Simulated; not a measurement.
Pulling on the S1–H2 bond in H2S (SMILES S) (multiplicity 1 held, fragments rigid). Energies count from the point at 1.343 Å.
Geometry at that point (charge 0, multiplicity 1):
```xyz
3

S     -0.00037     0.10311     0.00000
H     -0.96731    -0.82833     0.00000
H      0.97319    -0.82142     0.00000
```

Signs of static correlation in 6-31G, with CASSCF(4,3), from runs.

```tsv
R (Å)	T1 of restricted CCSD	⟨S²⟩ of UHF	largest double amplitude of restricted CCSD	weight of the CASSCF reference in MRCISD	CASSCF natural occupations
1.074	0.005	0.000	0.058	0.969	2.00 1.99 0.01
1.208	0.006	0.000	0.056	0.968	2.00 1.98 0.02
1.343	0.006	0.000	0.062	0.968	2.00 1.97 0.03
1.477	0.007	0.000	0.071	0.968	2.00 1.96 0.04
1.611	0.008	0.000	0.107	0.968	2.00 1.94 0.06
1.813	0.011	0.119	0.181	0.968	2.00 1.89 0.11
2.014	0.014	0.520	0.260	0.968	2.00 1.83 0.17
2.350	___	0.822	0.401	0.968	2.00 1.67 0.33
2.685	0.028	0.935	___	0.968	2.00 1.49 0.51
3.088	0.034	0.982	0.705	0.969	2.00 1.29 0.71
3.625	0.038	0.999	0.848	0.969	2.00 1.13 0.87
4.296	0.038	1.002	0.936	0.969	2.00 1.05 0.95
```

Q: Some entries are withheld; supply them.

A: 
- 2.350, T1 of restricted CCSD: 0.021
- 2.685, largest double amplitude of restricted CCSD: 0.548

Doubts at one or more of the structures used: active orbitals that take no part (SC-NEVPT2 on CASSCF(4,3)/6-31G); a restricted determinant that unrestricted orbitals would lower (R-CCSD(T)/6-31G); other coupled-cluster roots lie near (R-CCSD(T)/6-31G); a spin-contaminated determinant (U-CCSD(T)/6-31G); T1 above 0.05 (U-CCSD(T)/6-31G).
